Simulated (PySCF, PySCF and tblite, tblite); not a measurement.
# C4H7O−: a scan of pyramidal angle

Aim: follow energy and NMR parameters of C4H7O− (`C[C@@H]1C[CH-]O1`) along pyramidal angle.

Programs: PySCF 2.14.0 with density-fitted response routines of our own, and tblite 0.8.0. All values are computed, except where a source is named. Atoms count from 0 throughout.

## Step 1: The molecule as given

12 atoms, charge -1, multiplicity 1; geometry from: force field or distance geometry start.

Bonds of the start (Å): C0–C1 1.51, C0–H5 1.09, C0–H6 1.10, C0–H7 1.10, C1–C2 1.54, C1–H8 1.08, C1–O4 1.46, C2–C3 1.45, C2–H10 1.09, C2–H9 1.09, C3–H11 1.07, C3–O4 1.37.

## Step 2: GFN2-xTB relaxation, start minimum

Job settings and geometry (Å):

```
{"job": {"xc": "GFN2-xTB", "basis": "xTB", "kind": "relax"}, "charge": -1, "multiplicity": 1}
C     -1.515900    -0.078500     0.283600
C     -0.238600     0.422100    -0.350500
C      0.935500    -0.567700    -0.448800
C      1.533600     0.214000     0.617500
O      0.554800     1.178300     0.612300
H     -1.350600    -0.601100     1.226200
H     -2.038300    -0.761400    -0.396800
H     -2.192400     0.767700     0.490500
H     -0.406700     0.992400    -1.255000
H      0.702800    -1.602500    -0.184500
H      1.481300    -0.524800    -1.392700
H      2.535800     0.560700     0.772300
```

Command:

```bash
$ OMP_NUM_THREADS=1 python ens_run.py task.json out
```

This one command runs the whole study; its stages follow in the order run.

The program printed:

```text
step      E/eV     max force
  0    -441.58936    6.750
  1    -442.40973    3.327
  2    -442.66977    1.988
  3    -442.79022    0.913
  4    -442.82549    0.693
  5    -442.87123    0.459
  6    -442.88053    0.386
  7    -442.90374    0.260
  8    -442.91074    0.245
  9    -442.91703    0.150
 10    -442.91962    0.142
 11    -442.92161    0.126
 12    -442.92271    0.102
 13    -442.92369    0.094
 14    -442.92462    0.091
 15    -442.92548    0.071
 16    -442.92616    0.062
 17    -442.92676    0.060
 18    -442.92738    0.073
 19    -442.92807    0.075
 20    -442.92882    0.083
 21    -442.92955    0.075
 22    -442.93020    0.080
 23    -442.93075    0.063
 24    -442.93122    0.058
 25    -442.93173    0.071
 26    -442.93230    0.076
 27    -442.93279    0.055
 28    -442.93312    0.041
 29    -442.93335    0.040
 30    -442.93367    0.074
 31    -442.93425    0.111
 32    -442.93514    0.123
 33    -442.93615    0.094
 34    -442.93703    0.089
 35    -442.93782    0.069
 36    -442.93860    0.088
 37    -442.93944    0.085
 38    -442.94015    0.058
 39    -442.94064    0.061
 40    -442.94109    0.061
 41    -442.94169    0.065
 42    -442.94239    0.074
 43    -442.94292    0.053
 44    -442.94310    0.076
 45    -442.94343    0.046
 46    -442.94365    0.042
 47    -442.94412    0.044
 48    -442.94443    0.037
 49    -442.94465    0.038
 50    -442.94479    0.028
 51    -442.94487    0.017
 52    -442.94489    0.014
 53    -442.94492    0.019
 54    -442.94496    0.020
 55    -442.94500    0.018
 56    -442.94503    0.016
 57    -442.94507    0.018
 58    -442.94511    0.019
 59    -442.94516    0.024
 60    -442.94525    0.030
 61    -442.94536    0.034
 62    -442.94548    0.036
 63    -442.94560    0.033
 64    -442.94571    0.028
 65    -442.94580    0.033
 66    -442.94589    0.035
 67    -442.94598    0.029
 68    -442.94604    0.013
 69    -442.94606    0.008
 70    -442.94606    0.006
 71    -442.94607    0.003
 72    -442.94607    0.002
```

Gain 1.357 eV; displacement 0.27 Å root mean square.

## Step 3: Relaxed scan, pyramidal angle

Job settings and geometry (Å):

```
{"job": {"xc": "GFN2-xTB", "basis": "xTB", "coordinate": [["t", [11, 2, 4, 3], 0.3333333333333333], ["t", [2, 4, 11, 3], 0.3333333333333333], ["t", [4, 11, 2, 3], 0.3333333333333333]], "kind": "drive"}, "charge": -1, "multiplicity": 1}
C     -1.542825    -0.084884     0.201928
C     -0.147172     0.434241    -0.170401
C      0.937089    -0.615683    -0.330300
C      1.728254     0.190460     0.760198
O      0.484202     1.127305     0.862463
H     -1.467418    -0.706453     1.091926
H     -1.956234    -0.676390    -0.617374
H     -2.214600     0.747568     0.415345
H     -0.264473     1.080588    -1.076860
H      0.626624    -1.616895     0.002395
H      1.341175    -0.710569    -1.352200
H      2.476577     0.830027     0.186854
```

The program printed:

```text
point  coordinate     E/eV
  0    -48.000     -442.94603
  1    -38.100     -442.74457
  2    -21.000     -442.11200
  3     -0.100     -441.75608
  4     21.000     -442.10496
  5     38.100     -442.74154
  6     47.800     -442.93879
  7     54.300     -442.76012
```

The highest point is number 3, 27.4 kcal/mol above the first.

## Step 4: Relaxed scan, pyramidal angle

job is that of step 3.

The program printed:

```text
point  coordinate     E/eV
  0    -54.400     -442.77794
```

## Step 5: Shieldings, coordinate held at 54.3: CAM-B3LYP/pcSseg-1

Job settings and geometry (Å):

```
{"job": {"kind": "nmr", "xc": "CAM-B3LYP", "basis": "pcSseg-1", "every": 1, "pop": false}, "charge": -1, "multiplicity": 1}
C     -1.349049    -0.081028     0.385263
C     -0.157645     0.478902    -0.411680
C      0.989755    -0.486124    -0.582444
C      1.831560     0.450288     0.407581
O      0.572152     1.430241     0.285384
H     -0.990295    -0.502104     1.322942
H     -1.854814    -0.861255    -0.187161
H     -2.059326     0.714685     0.612544
H     -0.569804     0.896093    -1.365261
H      0.789766    -1.524572    -0.278429
H      1.379268    -0.508411    -1.611954
H      1.435079    -0.031999     1.367197
```

The program printed:

```text
coarse grid: 9776 points
cycle   1  E = -231.4100830186  dE =  5.741e-01  |g| = 7.763e-01  |ddm| = 2.926e+00
cycle   2  E = -231.3153508322  dE =  9.473e-02  |g| = 1.102e+00  |ddm| = 2.586e+00
cycle   3  E = -231.5403423528  dE = -2.250e-01  |g| = 1.085e-01  |ddm| = 1.714e+00
cycle   4  E = -231.5425332734  dE = -2.191e-03  |g| = 4.605e-02  |ddm| = 1.167e-01
cycle   5  E = -231.5430595582  dE = -5.263e-04  |g| = 7.401e-03  |ddm| = 5.934e-02
cycle   6  E = -231.5430803268  dE = -2.077e-05  |g| = 2.635e-03  |ddm| = 2.106e-02
cycle   7  E = -231.5430834208  dE = -3.094e-06  |g| = 9.974e-04  |ddm| = 8.021e-03
final grid: 93648 points
cycle   8  E = -231.5975804171  dE = -2.216e-05  |g| = 4.032e-03  |ddm| = 1.294e-02
cycle   9  E = -231.5975795184  dE =  8.988e-07  |g| = 4.793e-03  |ddm| = 6.160e-03
cycle  10  E = -231.5975839460  dE = -4.428e-06  |g| = 6.455e-04  |ddm| = 3.542e-03
cycle  11  E = -231.5975840217  dE = -7.575e-08  |g| = 1.549e-04  |ddm| = 6.534e-04
cycle  12  E = -231.5975840292  dE = -7.482e-09  |g| = 3.449e-05  |ddm| = 3.755e-04
cycle  13  E = -231.5975840298  dE = -5.346e-10  |g| = 1.474e-05  |ddm| = 1.081e-04
converged SCF energy = -231.5975840298

GIAO shielding tensors (ppm)
atom      isotropic    diamagn.    paramagn.     s11        s22        s33       span
  0 C      158.430     247.774     -89.344    132.674    163.332    179.284     46.610
  1 C      100.605     238.933    -138.327     71.749     81.908    148.160     76.411
  2 C      137.793     247.391    -109.598    121.772    128.509    163.099     41.327
  3 C       42.344     250.382    -208.038    -99.320     57.925    168.428    267.748
  4 O      294.909     400.055    -105.146    218.516    284.212    381.998    163.482
  5 H       29.344      31.145      -1.801     26.185     28.852     32.993      6.809
  6 H       31.713      31.133       0.580     28.708     29.813     36.619      7.910
  7 H       31.108      30.462       0.646     28.276     28.910     36.139      7.863
  8 H       26.327      30.406      -4.079     22.853     26.079     30.049      7.197
  9 H       29.791      31.748      -1.957     26.234     29.983     33.156      6.922
 10 H       28.715      30.845      -2.130     26.124     28.837     31.185      5.061
 11 H       24.087      31.648      -7.562     15.109     25.616     31.534     16.425
```

Wall time 11 s (1 thread of Arm Neoverse V1, shared host); peak memory 0.58 GiB.

In short: HOMO -0.13 eV, LUMO 6.58 eV.

## Step 6: Shieldings, coordinate held at -0.1: CAM-B3LYP/pcSseg-1

Job settings and geometry (Å):

```
{"job": {"kind": "nmr", "xc": "CAM-B3LYP", "basis": "pcSseg-1", "every": 1, "pop": false}, "charge": -1, "multiplicity": 1}
C     -1.493505    -0.092048     0.273005
C     -0.199692     0.475245    -0.315273
C      0.943238    -0.528203    -0.452667
C      1.636670     0.327658     0.493666
O      0.478286     1.327684     0.579057
H     -1.261663    -0.601590     1.205650
H     -1.947329    -0.802102    -0.420903
H     -2.204083     0.709519     0.480435
H     -0.451520     1.008330    -1.257593
H      0.648094    -1.598285    -0.173393
H      1.325470    -0.650301    -1.530115
H      2.547841     0.426790     1.032028
```

The program printed:

```text
coarse grid: 9776 points
cycle   1  E = -231.3838296848  dE =  7.521e-01  |g| = 7.501e-01  |ddm| = 3.053e+00
cycle   2  E = -231.2989274881  dE =  8.490e-02  |g| = 1.044e+00  |ddm| = 3.280e+00
cycle   3  E = -231.5130267711  dE = -2.141e-01  |g| = 1.039e-01  |ddm| = 2.294e+00
cycle   4  E = -231.5148055787  dE = -1.779e-03  |g| = 5.053e-02  |ddm| = 1.110e-01
cycle   5  E = -231.5154072667  dE = -6.017e-04  |g| = 9.605e-03  |ddm| = 7.624e-02
cycle   6  E = -231.5154365581  dE = -2.929e-05  |g| = 3.418e-03  |ddm| = 3.215e-02
cycle   7  E = -231.5154425680  dE = -6.010e-06  |g| = 8.756e-04  |ddm| = 1.503e-02
final grid: 93648 points
cycle   8  E = -231.5690607239  dE = -2.174e-05  |g| = 3.916e-03  |ddm| = 1.646e-02
cycle   9  E = -231.5690603665  dE =  3.574e-07  |g| = 4.546e-03  |ddm| = 8.626e-03
cycle  10  E = -231.5690645840  dE = -4.218e-06  |g| = 5.949e-04  |ddm| = 3.828e-03
cycle  11  E = -231.5690646910  dE = -1.070e-07  |g| = 1.782e-04  |ddm| = 1.415e-03
cycle  12  E = -231.5690647407  dE = -4.970e-08  |g| = 6.556e-05  |ddm| = 2.039e-03
cycle  13  E = -231.5690647529  dE = -1.221e-08  |g| = 3.445e-05  |ddm| = 1.170e-03
cycle  14  E = -231.5690647551  dE = -2.151e-09  |g| = 1.080e-05  |ddm| = 5.651e-04
cycle  15  E = -231.5690647552  dE = -1.558e-10  |g| = 3.168e-06  |ddm| = 1.375e-04
converged SCF energy = -231.5690647552

GIAO shielding tensors (ppm)
atom      isotropic    diamagn.    paramagn.     s11        s22        s33       span
  0 C      154.393     246.648     -92.255    138.443    145.170    179.566     41.123
  1 C      105.392     238.863    -133.471     81.418     86.865    147.893     66.475
  2 C      124.604     242.780    -118.176    104.627    127.776    141.409     36.782
  3 C       93.866     250.021    -156.155    -78.134     77.972    281.759    359.893
  4 O      333.126     397.839     -64.713    187.446    237.994    573.937    386.491
  5 H       30.280      30.188       0.091     27.728     28.524     34.586      6.858
  6 H       31.529      30.328       1.201     28.425     29.662     36.499      8.074
  7 H       30.938      29.896       1.042     27.987     29.207     35.619      7.632
  8 H       27.048      29.616      -2.569     22.775     27.752     30.615      7.840
  9 H       25.375      28.504      -3.130     19.308     26.217     30.598     11.291
 10 H       24.772      27.233      -2.461     17.601     25.585     31.131     13.530
 11 H       23.557      33.928     -10.371     11.478     26.082     33.109     21.631
```

Run time: 11 s. Hardware: 1 thread of Arm Neoverse V1, shared host; peak memory 0.56 GiB.

In short: HOMO 1.82 eV, LUMO 6.75 eV.

## Step 7: Shieldings, coordinate held at -54.4: CAM-B3LYP/pcSseg-1

Job settings and geometry (Å):

```
{"job": {"kind": "nmr", "xc": "CAM-B3LYP", "basis": "pcSseg-1", "every": 1, "pop": false}, "charge": -1, "multiplicity": 1}
C     -1.538381    -0.071301     0.162537
C     -0.105027     0.412505    -0.096741
C      0.955450    -0.641497    -0.284872
C      1.861713     0.215243     0.719532
O      0.501606     1.003552     1.002273
H     -1.541557    -0.752307     1.011922
H     -1.923493    -0.591782    -0.716635
H     -2.189314     0.773391     0.391616
H     -0.144581     1.121828    -0.963994
H      0.647387    -1.610937     0.135135
H      1.308298    -0.812652    -1.313227
H      2.199833     0.969253    -0.077255
```

The program printed:

```text
coarse grid: 9776 points
cycle   1  E = -231.4121574572  dE =  5.803e-01  |g| = 7.743e-01  |ddm| = 2.926e+00
cycle   2  E = -231.3020160673  dE =  1.101e-01  |g| = 1.133e+00  |ddm| = 2.564e+00
cycle   3  E = -231.5423197268  dE = -2.403e-01  |g| = 1.114e-01  |ddm| = 1.694e+00
cycle   4  E = -231.5446038979  dE = -2.284e-03  |g| = 4.737e-02  |ddm| = 1.200e-01
cycle   5  E = -231.5451595492  dE = -5.557e-04  |g| = 7.658e-03  |ddm| = 5.923e-02
cycle   6  E = -231.5451810006  dE = -2.145e-05  |g| = 2.668e-03  |ddm| = 2.000e-02
cycle   7  E = -231.5451841829  dE = -3.182e-06  |g| = 1.017e-03  |ddm| = 7.905e-03
final grid: 93648 points
cycle   8  E = -231.5993627834  dE = -2.126e-05  |g| = 3.991e-03  |ddm| = 1.426e-02
cycle   9  E = -231.5993620222  dE =  7.612e-07  |g| = 4.656e-03  |ddm| = 5.967e-03
cycle  10  E = -231.5993662433  dE = -4.221e-06  |g| = 6.546e-04  |ddm| = 3.397e-03
cycle  11  E = -231.5993663205  dE = -7.717e-08  |g| = 1.458e-04  |ddm| = 6.189e-04
cycle  12  E = -231.5993663274  dE = -6.952e-09  |g| = 3.555e-05  |ddm| = 3.934e-04
cycle  13  E = -231.5993663280  dE = -5.455e-10  |g| = 1.546e-05  |ddm| = 1.051e-04
converged SCF energy = -231.5993663280

GIAO shielding tensors (ppm)
atom      isotropic    diamagn.    paramagn.     s11        s22        s33       span
  0 C      152.598     247.689     -95.092    135.439    139.477    182.877     47.438
  1 C       98.706     239.782    -141.075     71.782     82.868    141.468     69.686
  2 C      134.580     247.288    -112.708    116.433    129.989    157.317     40.885
  3 C       39.006     247.776    -208.770   -108.428     70.987    154.459    262.888
  4 O      261.401     399.895    -138.494    184.157    254.521    345.525    161.368
  5 H       30.548      31.094      -0.546     28.398     29.795     33.451      5.053
  6 H       31.378      31.062       0.316     28.619     29.269     36.247      7.628
  7 H       30.668      30.415       0.253     27.417     28.700     35.887      8.470
  8 H       26.395      30.771      -4.375     24.527     25.684     28.975      4.448
  9 H       29.605      31.698      -2.093     28.053     29.190     31.572      3.518
 10 H       29.517      31.405      -1.888     25.667     30.317     32.567      6.900
 11 H       24.766      31.099      -6.333     16.791     25.583     31.924     15.133
```

It took 10 s on 1 thread of Arm Neoverse V1, shared host; peak memory 0.56 GiB.

In short: HOMO -0.14 eV, LUMO 6.60 eV.

## Step 8: Shieldings, coordinate held at 38.1: CAM-B3LYP/pcSseg-1

Job settings and geometry (Å):

```
{"job": {"kind": "nmr", "xc": "CAM-B3LYP", "basis": "pcSseg-1", "every": 1, "pop": false}, "charge": -1, "multiplicity": 1}
C     -1.484401    -0.101313     0.278063
C     -0.193770     0.477093    -0.313372
C      0.956536    -0.510901    -0.500339
C      1.773887     0.525653     0.266819
O      0.491496     1.327167     0.567689
H     -1.257910    -0.632351     1.201586
H     -1.944498    -0.795801    -0.427843
H     -2.192055     0.697494     0.504375
H     -0.465601     1.014056    -1.251273
H      0.717882    -1.508080    -0.056216
H      1.270558    -0.689068    -1.540073
H      2.331491     0.207753     1.184727
```

The program printed:

```text
coarse grid: 9776 points
cycle   1  E = -231.4077712129  dE =  6.493e-01  |g| = 7.607e-01  |ddm| = 2.979e+00
cycle   2  E = -231.3096315041  dE =  9.814e-02  |g| = 1.086e+00  |ddm| = 3.098e+00
cycle   3  E = -231.5386095794  dE = -2.290e-01  |g| = 1.111e-01  |ddm| = 2.152e+00
cycle   4  E = -231.5408238452  dE = -2.214e-03  |g| = 4.787e-02  |ddm| = 1.227e-01
cycle   5  E = -231.5414038952  dE = -5.800e-04  |g| = 9.471e-03  |ddm| = 7.286e-02
cycle   6  E = -231.5414435669  dE = -3.967e-05  |g| = 3.952e-03  |ddm| = 3.743e-02
cycle   7  E = -231.5414520820  dE = -8.515e-06  |g| = 1.245e-03  |ddm| = 1.604e-02
final grid: 93648 points
cycle   8  E = -231.5954079515  dE = -2.170e-05  |g| = 4.010e-03  |ddm| = 1.621e-02
cycle   9  E = -231.5954076347  dE =  3.168e-07  |g| = 4.640e-03  |ddm| = 8.237e-03
cycle  10  E = -231.5954119397  dE = -4.305e-06  |g| = 6.467e-04  |ddm| = 3.558e-03
cycle  11  E = -231.5954120493  dE = -1.096e-07  |g| = 1.828e-04  |ddm| = 1.161e-03
cycle  12  E = -231.5954120896  dE = -4.023e-08  |g| = 5.677e-05  |ddm| = 1.612e-03
cycle  13  E = -231.5954120960  dE = -6.416e-09  |g| = 2.997e-05  |ddm| = 7.357e-04
cycle  14  E = -231.5954120968  dE = -8.041e-10  |g| = 7.445e-06  |ddm| = 2.797e-04
converged SCF energy = -231.5954120968

GIAO shielding tensors (ppm)
atom      isotropic    diamagn.    paramagn.     s11        s22        s33       span
  0 C      153.613     247.212     -93.599    138.411    141.883    180.545     42.134
  1 C      105.052     239.569    -134.517     82.608     82.953    149.595     66.987
  2 C      136.716     245.668    -108.952    117.990    137.531    154.627     36.636
  3 C       63.905     247.950    -184.045    -62.768     73.120    181.364    244.132
  4 O      303.530     398.920     -95.390    223.385    232.545    454.660    231.275
  5 H       30.760      31.101      -0.341     28.499     29.476     34.304      5.805
  6 H       31.588      30.720       0.867     28.507     29.827     36.430      7.923
  7 H       30.827      30.204       0.624     27.624     28.855     36.003      8.379
  8 H       26.732      29.983      -3.251     23.621     26.978     29.597      5.975
  9 H       28.063      30.630      -2.567     24.771     28.208     31.209      6.438
 10 H       27.907      30.076      -2.168     22.632     28.892     32.198      9.566
 11 H       26.068      32.514      -6.446     17.708     25.774     34.723     17.015
```

It took 10 s on 1 thread of Arm Neoverse V1, shared host; peak memory 0.56 GiB.

This run: HOMO 1.17 eV, LUMO 6.64 eV.

[end of part 1 of 4]
